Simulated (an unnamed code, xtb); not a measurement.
Pulling on the B2–F1 bond in BF3 (SMILES FB(F)F) (multiplicity 1 held, fragments rigid). Energies count from the point at 1.316 Å.
Geometry at that point (charge 0, multiplicity 1):
```xyz
4

F      1.1812    -0.5767     0.0555
B      0.0000     0.0000     0.0000
F     -1.0895    -0.7357    -0.0507
F     -0.0917     1.3124    -0.0048
```

Restricted levels (R-, RO-) in cc, def2 and unpolarised 6-31G sets keep to the state of the molecule at rest. Unrestricted levels (U-) break spin symmetry where that is lower. Left out are points that failed, MP2 points that dive below the minimum, coupled-cluster points behind a jump of the amplitudes or a sharp parting from full CI or MRCI, small-basis points behind a change of solution, and semi-empirical points at long bonds. Levels need not reach the same state.

Correlated levels freeze the cores.

Programs: the unnamed code with Gaussian orbitals; xtb for the GFN methods.  The GFN methods have no spin term and hold the electronic entropy of 300 K.

Energies in kcal/mol.

```csv
R (Å),GFN2-xTB,U-HF/cc-pVDZ,R-MP2/cc-pVDZ,U-SCS-MP2/cc-pVDZ,U-CCSD/cc-pVDZ,R-CCSD(T)/cc-pVDZ
1.053,64.5,65.4,73.6,73.5,72.6,73.3
1.184,8.9,11.2,14.9,14.9,14.5,14.8
1.316,0.0,0.0,0.0,0.0,0.0,0.0
1.447,7.8,8.9,5.7,5.7,6.1,5.7
1.579,20.9,26.9,20.9,20.8,21.7,20.9
1.776,42.0,59.7,49.9,49.6,51.3,49.8
1.973,61.8,92.5,79.3,78.8,80.8,78.5
2.302,90.0,119.3,120.9,143.3,122.7,117.5
2.631,110.7,126.2,151.7,158.9,148.7,141.4
3.026,126.0,128.6,176.4,164.2,159.2,147.6
3.552,135.8,129.5,191.7,166.0,162.0,122.6
4.210,left out,129.7,188.1,166.5,162.5,87.5
```

Doubts at one or more of the structures used: a spin-contaminated determinant (U-HF/cc-pVDZ, U-SCS-MP2/cc-pVDZ, U-CCSD/cc-pVDZ); a restricted determinant that unrestricted orbitals would lower (R-MP2/cc-pVDZ, R-CCSD(T)/cc-pVDZ); T1 above 0.05 (U-CCSD/cc-pVDZ, R-CCSD(T)/cc-pVDZ); other coupled-cluster roots lie near (R-CCSD(T)/cc-pVDZ).
